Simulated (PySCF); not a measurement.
From one molecule to another.

First species: trans-2-butene, C4H8.
Geometry (GFN2-xTB, Å), atoms numbered from 1 in this order:
```
atom  x, y, z in Å
C1     1.9399   -0.1384   -0.0980
C2     0.4833   -0.1598   -0.4236
C3    -0.4831    0.1597    0.4198
C4    -1.9398    0.1380    0.0938
H5     2.3738   -1.1280   -0.2405
H6     2.1054    0.1712    0.9310
H7     2.4647    0.5494   -0.7609
H8     0.2381   -0.4637   -1.4339
H9    -0.2377    0.4649    1.4296
H10   -2.3745    1.1269    0.2398
H11   -2.1037   -0.1681   -0.9368
H12   -2.4652   -0.5529    0.7536
```

Second species: C₅H₁₆N₂Si₂.
InChI=1S/C5H16N2Si2/c1-4-5(2,3)7-8-6-9-7/h6H,4,8-9H2,1-3H3

Levels: PBE0/pcSseg-1 for dipole moment, HOMO energy, LUMO energy and HOMO–LUMO gap; GFN2-xTB for rotational constant A and rotational constant C. Geometries: GFN2-xTB. Each species is one conformer at its optimised geometry, gas phase, non-relativistic unless stated; the electronic structure was computed with PySCF and density fitting.

Dipoles, sizes and rotational constants follow the conformer. The torsions of the flexible species, by atom-mapped SMILES:
- `[CH3:1][CH2:2][C:3]([CH3:4])([CH3:5])[N:6]1[SiH2:7][NH:8][SiH2:9]1`: C1–C2–C3–C4 -178°, C2–C3–N6–Si7 49°

```
             property    column X   column Y
        dipole moment      0.00 D     0.15 D
          HOMO energy    -6.93 eV   -6.44 eV
          LUMO energy     0.88 eV   -0.21 eV
        HOMO–LUMO gap     7.81 eV    6.23 eV
rotational constant A  34.969 GHz  1.640 GHz
rotational constant C   3.563 GHz  0.831 GHz
```

Which column belongs to which species?

Column X is the first species and column Y the second. The first has 12 atoms and 32 electrons, the second 25 and 88.

How does each property change from the first species to the second?

dipole moment +0.15 D; HOMO energy +0.49 eV; LUMO energy -1.09 eV; HOMO–LUMO gap -1.58 eV; rotational constant A -33.329 GHz; rotational constant C -2.732 GHz.

On the first: Point group C2h forbids a permanent dipole, so the rigid molecule has no electric-dipole pure rotational spectrum.

On the second: The dipole matches unit charges of opposite sign 0.03 Å apart (1 e·Å = 4.8032 D).

Time and hardware: of two timed runs behind this (PBE0/pcSseg-1 NMR shielding; inputs of 12 to 25 atoms), the shorter took 6.3 s of wall time and the longer 53 s, on one thread (processor not recorded).
